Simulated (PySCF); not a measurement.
Gas-phase reaction: 3 Al(CH₃)₂OH + 2 AlO ⇌ 2 C₃H₈ + 5 AlOH

Computed with PySCF and rigid-rotor harmonic-oscillator thermochemistry at 1 bar. S°(298 K) at PBE0/def2-TZVP differs from the NASA 1993 table for AlOH (+24 J/mol/K); whether the harmonic model or the table's entry is off was not settled. † marks an energy on the PBE0/def2-TZVP geometry and frequencies; other levels use their own. Open shells (unrestricted): AlO (multiplicity 2); the rest are closed-shell singlets. B3LYP is the form with VWN-RPA correlation. Methyl groups turn as free rotors in Al(CH₃)₂OH. Al(CH₃)₂OH: computed as isolated molecules; such fragments, hydroxides, amides, oligomers or adducts are transient or little studied in the gas. The harmonic model lacks anharmonicity and excited electronic states, which grow with temperature; levels with a mode under 35 cm⁻¹ are left out. Internal rotation in C₃H₈ is treated as a harmonic vibration of one conformer, which makes the entropy rough. Soft modes under 120 cm⁻¹ make the harmonic entropy rough for AlOH.

ΔH° and ΔS° at 298 K: B3LYP/def2-TZVP† -131 kJ, 269 J/K; M06-2X/def2-TZVP† -153 kJ, 269 J/K; PBE/def2-SVP -114 kJ, 195 J/K; PBE/def2-TZVP† -79 kJ, 269 J/K; PBE0/def2-TZVP -117 kJ, 269 J/K.

Question: With the heat capacities included, give log10 K (1 bar) at 500, 800, 1200, 1800, 2000 K from B3LYP/def2-TZVP†, M06-2X/def2-TZVP†, PBE/def2-SVP, PBE/def2-TZVP†, PBE0/def2-TZVP.

Answer: 
| T (K) | B3LYP/def2-TZVP† | M06-2X/def2-TZVP† | PBE/def2-SVP | PBE/def2-TZVP† | PBE0/def2-TZVP |
|---|---|---|---|---|---|
| 500 | 27.7 | 30.0 | 22.0 | 22.3 | 26.3 |
| 800 | 22.5 | 23.9 | 17.4 | 19.1 | 21.6 |
| 1200 | 19.5 | 20.5 | 14.7 | 17.2 | 18.9 |
| 1800 | 17.5 | 18.1 | 12.9 | 16.0 | 17.1 |
| 2000 | 17.1 | 17.7 | 12.5 | 15.7 | 16.7 |
